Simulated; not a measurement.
Ideal-gas functions of `N=CCCl` at 800 K and 1 bar, from a frequency run at PBE0-D4/def2-TZVP.

Molar mass 77.51 g/mol, point group Cs (symmetry number 1), electronic degeneracy 1, moments of inertia 34.797, 130.351, 162.006 u Å². Harmonic wavenumbers (cm⁻¹, unscaled): 190, 243, 598, 650, 776, 956, 978, 1140, 1195, 1216, 1314, 1412, 1445, 1764, 3071, 3084, 3129, 3430.

Use S(trans) = R[1.5 ln M + 2.5 ln T − 1.1517]; rotational temperatures θ = 24.2544 K / I; S(rot) = R[ln(√π/σ · √(T³/θAθBθC)) + 1.5]; for each mode x = 1.438777 ν̃/T, S = R[x/(eˣ − 1) − ln(1 − e⁻ˣ)] and H = RT x/(eˣ − 1); 1 cm⁻¹ = 0.0119627 kJ/mol; R = 8.31446 J/(mol·K).

Task: By hand: the entropy, in J/(mol·K).

Result: Translation 183.6. Rotation: θ = 0.697, 0.1861, 0.1497 K, giving 117.0. Vibration, mode by mode: 17.28, 15.26, 8.10, 7.47, 6.19, 4.76, 4.61, 3.66, 3.39, 3.29, 2.86, 2.49, 2.38, 1.51, 0.22, 0.21, 0.20, 0.13, in all 84.0. Electronic 0.0. Sum 384.6 J/(mol·K).

Task: By hand: H − E and G − E in kJ/mol, counted from the electronic energy.

Result: Zero-point energy ½ × 26591 × 0.0119627 = 159.1; thermal vibration 37.7; translation, rotation and pV give 4 RT = 26.6. H − E = 223.4 kJ/mol, and G − E = 223.4 − 800 × 384.6/1000 = -84.3 kJ/mol.

Vibration gives 22 % of the entropy. The sum counts one conformer and one mirror image; others add a mixing term.

Wall times of runs on this molecule (8 atoms): PBE0-D4/def2-TZVP relaxation, 20 s; PBE0-D4/def2-TZVP vibrational analysis, 96 s. They ran on 2 threads of Arm Neoverse V1. The hosts were shared, and the program was a development build.
